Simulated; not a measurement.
We consider chalcopyrite AgAlSe2, described by PBEsol (plane waves, PAW).

Settings: plane-wave cutoff 520 eV, 8×8×8 k mesh, Fermi–Dirac smearing 0.01 eV, no spin polarisation, scalar-relativistic PAW data made under PBE.

A third-order Birch–Murnaghan fit to the energies gives V0 = 24.048 Å³/atom, B0 = 61.8 GPa, B′ = 4.7.

| V (Å³/atom) | P (GPa) |
|---|---|
| 23.086 | (withheld) |
| 23.567 | (withheld) |
| 24.048 | -0.001 |
| 24.529 | -1.171 |
| 25.010 | -2.212 |

**Question.** Estimate the withheld pressures from this fit; the answers are the runs' own values.

**Answer.** 
- 23.086, P (GPa): 2.776
- 23.567, P (GPa): 1.314

The formula P = (3/2) B0 (x^(7/3) − x^(5/3)) [1 + (3/4)(B′ − 4)(x^(2/3) − 1)] with x = V0/V meets the computed pressures within 0.01 GPa when these rounded values are put in.

Shape and atoms are relaxed at each volume.

Note: the bulk modulus comes from volumes at which shape and atoms were relaxed.

Computed values are for the static lattice.

The result took roughly 21 core-minutes.

The program is a first-principles code.
